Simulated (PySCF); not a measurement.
# The electron affinity along the halogens

Calculated with PySCF 2.14 from differences of total energies of unrestricted determinants, without spin-orbit coupling. Values in eV. The last column holds reference values (measured affinities from photodetachment; the arrow runs from anion to atom). Unmarked ones compare directly (S terms, centres of terms, or small fine structure); those marked * lie between the lowest fine-structure levels and include a spin-orbit shift.

```json
{"element": "F (def2-TZVPPD, non-relativistic)", "configurations": "[Ne] → [He] 2s2 2p5", "PBE": "3.668", "PBE0": "3.246", "r2SCAN": "3.316", "SCS-MP2 (valence and next inner shell)": "3.395", "CCSD(T) (valence)": "3.256", "CCSD (valence and next inner shell)": "n/a", "reference": "3.401"}
{"element": "Cl (def2-TZVPPD, non-relativistic)", "configurations": "[Ar] → [Ne] 3s2 3p5", "PBE": "3.658", "PBE0": "3.574", "r2SCAN": "3.627", "SCS-MP2 (valence and next inner shell)": "3.492", "CCSD(T) (valence)": "3.454", "CCSD (valence and next inner shell)": "3.372", "reference": "3.613 *"}
{"element": "Br (def2-TZVPPD, non-relativistic)", "configurations": "[Kr] → [Ar] 3d10 4s2 4p5", "PBE": "3.502", "PBE0": "3.460", "r2SCAN": "3.525", "SCS-MP2 (valence and next inner shell)": "3.345", "CCSD(T) (valence)": "3.332", "CCSD (valence and next inner shell)": "3.274", "reference": "3.364 *"}
{"element": "I (def2-TZVPPD with the def2 core potential (28 electrons), ECP)", "configurations": "[Xe] → [Kr] 4d10 5s2 5p5", "PBE": "3.252", "PBE0": "3.244", "r2SCAN": "3.270", "SCS-MP2 (valence and next inner shell)": "3.141", "CCSD(T) (valence)": "3.105", "CCSD (valence and next inner shell)": "3.065", "reference": "3.059 *"}
{"element": "At (def2-TZVPPD with the def2 core potential (60 electrons), ECP)", "configurations": "[Rn] → [Xe] 4f14 5d10 6s2 6p5", "PBE": "3.076", "PBE0": "3.056", "r2SCAN": "3.063", "SCS-MP2 (valence and next inner shell)": "2.954", "CCSD(T) (valence)": "2.918", "CCSD (valence and next inner shell)": "2.884", "reference": "2.416 *"}
```

The highest occupied level of the anion is positive for F⁻ at PBE, r2SCAN; Cl⁻ at PBE, r2SCAN; Br⁻ at PBE, so there the basis helps to hold the electron.

"Valence" correlates the outer s and p shells and, in groups 3 to 12 and the f block, the outer d or f shell, open or full, or the next shell where the ion has no valence electron left; the wider scheme adds the next inner shell.
